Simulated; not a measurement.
Input file for the program: R-PBE0/def2-TZVPP on CH2O (SMILES C=O).

Input:
```yaml
crystal:
  periodic: [false, false, false]
  atoms:
    - {symbol: C, position_ang: [-0.00586292, 0.00059870, 0.00001890]}
    - {symbol: O, position_ang: [1.18678857, -0.12118788, -0.00369973]}
    - {symbol: H, position_ang: [-0.49509527, 0.99418926, 0.00304429]}
    - {symbol: H, position_ang: [-0.68583039, -0.87360009, 0.00063654]}
basis:
  gaussian:
    orbitals: def2-TZVPP
hamiltonian:
  xc: {name: PBE0}
scf: {lower_state_search: off}
```

The log:

```
WARN dft: RAYON_NUM_THREADS=2 ignored (pool sized by the plan → 2); use --threads N
Functional definition: PBE0
these checks for a lower state are left out or cut short: stability, starts, cluster_reference, orbital_swaps, neighbouring_geometries, increment
integrals: 0.01 GiB planned
449 factors; their error is unknown
mean field: 0.18 GiB planned
mean field evaluation 1: about -3110.8123 eV, gradient 3.9e1 eV
mean field evaluation 2: about -3105.7808 eV, gradient 6.6e1 eV
mean field evaluation 4: about -3113.4973 eV, gradient 1.8e0 eV
mean field evaluation 8: about -3113.5081 eV, gradient 4.2e-2 eV
mean field -3113.50814071 eV, -114.4193137595 hartree, gradient 2.8e-6 eV, S^2 0.000000; 0 other end points of the search recorded, 0 dependent functions left out
reference -3113.50816175 eV, -114.4193145326 hartree; 8, 8 occupied and 82, 82 virtual orbitals, 449 factors
Total energy: -3113.50816175 eV, -114.4193145326 hartree
Checks for a lower state left out: stability, starts, cluster_reference, orbital_swaps, neighbouring_geometries, increment
```

Self-consistency was reached.

Cost: about 0.3 core-seconds (a rough figure).
